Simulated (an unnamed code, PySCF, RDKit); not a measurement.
Pair of molecules: CH4 (SMILES C) (first 5 atoms) with C2H6 (SMILES CC); geometry from B3LYP-D3(BJ)/def2-TZVP.
(charge 0, multiplicity 1):
```xyz
13

C     -0.02753     0.02288     0.12921
H     -0.98491    -0.49550     0.09257
H      0.26732     0.31150    -0.87885
H     -0.11932     0.91198     0.75091
H      0.72671    -0.63828     0.55383
C     -0.39608    -0.65552     3.93209
C      0.43051     0.62683     3.90601
H      0.20083    -1.50538     4.26968
H     -0.78317    -0.89724     2.94073
H     -1.24961    -0.56372     4.60698
H      0.81642     0.87108     4.89784
H     -0.16575     1.47627     3.56629
H      1.28480     0.53489     3.23262
```

Monomers are frozen at their geometry in the pair; levels with a basis set take the counterpoise correction. Rows marked so take none.

Rows in 6-31G* carry no dispersion term and start afresh at each structure (6-31G* with six Cartesian d functions).

Run with the unnamed code with Gaussian orbitals; PySCF for 6-31G* rows; RDKit for the force fields.

One of these levels gives 2.6 kJ/mol for the interaction energy. Which?
(A) B3LYP/6-31G* (no counterpoise)
(B) MMFF94
(C) HF/aug-cc-pVDZ

C, HF/aug-cc-pVDZ. The others give -2.1 (MMFF94), 0.9 (B3LYP/6-31G* (no counterpoise))
